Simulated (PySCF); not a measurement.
**Do core-level shifts follow atomic charges?**

C3H7NS.
Structure used (PBE0-D3(BJ)/def2-SVP), in Å, numbered top down from 1:
```
atom  x, y, z in Å
C1     1.846   -0.162   -0.093
N2     0.439    0.128   -0.062
C3    -0.488   -0.555    0.634
C4    -1.883   -0.007    0.482
S5    -0.165   -1.868    1.586
H6     2.436    0.681    0.301
H7     2.015   -1.045    0.539
H8     2.184   -0.382   -1.119
H9     0.113    0.916   -0.611
H10   -2.598   -0.657    0.995
H11   -2.160    0.069   -0.582
H12   -1.944    1.004    0.919
```

Binding energies: delta-SCF UKS SCAN, pcX-2 on the ionised atom, pcseg-1 elsewhere, spin-free X2C (PySCF). Charges: PBE0/pcSseg-1 ground-state density, for the ionised atom.

```
atom          environment  C 1s (eV)  Mulliken (e)  IAO (e)  Hirshfeld (e)  ESP (e)
  C4        methyl carbon     291.13        -0.227   -0.435         -0.120   -0.413
  C1      N-methyl carbon     291.94        -0.075   -0.314         -0.063   -0.207
  C3  thiocarbonyl carbon     292.53        -0.071   +0.056         +0.078   +0.152
```

Question: Give the correlation coefficient and slope of binding energy on charge for each scheme.

Answer: ESP: r = 0.97, slope 2.4 eV per e; Hirshfeld: r = 0.95, slope 6.5 eV per e; IAO: r = 0.93, slope 2.6 eV per e; Mulliken: r = 0.92, slope 7.3 eV per e. On 3 points no scheme stands out.

Question: The point-charge model writes a binding energy as kq + V + constant, with V the potential of the other atoms' charges at the site. What does it give with the Mulliken charges?

Answer: V = Σ 14.40 eV Å × q/r over all other atoms: +3.37 eV at C4, +1.32 eV at C1, -2.89 eV at C3. Fitting binding energy − V to q gives k = 34.8 eV per e and leaves an rms residual of 1.90 eV, against 0.23 eV for the fit on q alone. The model has no term for differences in relaxation between sites.

Spin contamination (⟨S²⟩ against 0.75 for a pure doublet) is marked for C 1s of C3 (0.85), which makes this value less certain. The structure is a single PBE0-D3(BJ)/def2-SVP conformer in the gas phase; no vibrational or solvent corrections.

Run times: of two timed runs behind this (inputs of 12 atoms), the shorter took 11 s of wall time and the longer 50 s, on one thread (processor not recorded). Of these: PBE0/pcSseg-1 NMR shielding, 11 s.
